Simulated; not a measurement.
A nudged elastic band was laid between two geometries of CH5B + H2 (9 atoms, charge 0, multiplicity 1).

Method: RKS B3LYP-D4/def2-SVP.

```
movable images  : 5
climbing image  : yes
spring          : 5.0 eV/Å²
optimiser       : quadratic models (default)
start path      : through a guess of the saddle point
force threshold : 0.05 eV/Å
iteration limit : 60
end points      : relaxed
```

Initial state:

```xyz
9
Properties=species:S:1:pos:R:3
B 0.022 0.163 0.401
C 0.046 0.360 1.948
H -0.899 0.132 2.464
H 0.891 -0.117 2.468
H 0.199 1.457 2.063
H 1.047 0.000 -0.219
H -1.005 0.282 -0.224
H -0.297 -2.375 -0.050
H -0.354 -2.474 0.703
```

Final state:

```xyz
9
Properties=species:S:1:pos:R:3
B -0.106 -0.562 -0.538
C 0.016 -0.055 2.355
H -0.973 0.046 2.825
H 0.775 -0.284 3.116
H 0.280 0.880 1.844
H 0.990 -0.085 -0.675
H -1.080 0.145 -0.552
H -0.235 -1.758 -0.464
H -0.017 -0.898 1.643
```

Task: What changes between the two ends?

Result: Bonds broken: B1–C2, H8–H9. Bonds formed: B1–H8, C2–H9. CH5B + H2 becomes BH3 + CH4.

Task: Give the energies along the band, and the barrier.

Result: The run converged. The highest image is number 3 of 0 to 6, 0.63 eV above the first end and 0.82 eV above the last; the last end lies 0.18 eV below the first. A vibrational analysis at the climbing image gives one clearly imaginary mode, 1091i cm⁻¹: a first-order saddle point. The orbitals stay closed-shell, which can raise the energy where a bond breaks towards radicals; this wasn't checked here.

```csv
image,path coordinate (Å),energy (eV),B1–C2 (Å),H8–H9 (Å),B1–H8 (Å)
0,0.00,0.00,1.56,0.76,2.60
1,0.64,0.02,1.57,0.76,2.09
2,1.28,0.11,1.61,0.80,1.56
3,1.91,0.63,1.78,1.11,1.29
4,2.46,0.07,2.15,1.58,1.21
5,3.01,-0.16,2.58,1.95,1.21
6,3.56,-0.18,2.94,2.29,1.21
```

Task: What is the geometry of the highest image?

Result: 
```xyz
9
Properties=species:S:1:pos:R:3
B -0.043 -0.315 0.176
C -0.012 -0.011 1.928
H -0.969 -0.150 2.453
H 0.801 -0.463 2.517
H 0.190 1.066 1.862
H 1.052 -0.075 -0.262
H -1.063 0.157 -0.255
H -0.181 -1.592 0.050
H -0.125 -1.190 1.084
```

Task: What are the harmonic wavenumbers there?

Result: 1091i, 206, 612, 686, 868, 970, 1004, 1056, 1111, 1149, 1250, 1297, 1454, 1465, 2216, 2421, 2587, 2669, 3047, 3138, 3159 cm⁻¹.

Run time: 74 s on 1 thread of Arm Neoverse V1, with other jobs on the host, peak memory 0.11 GiB.
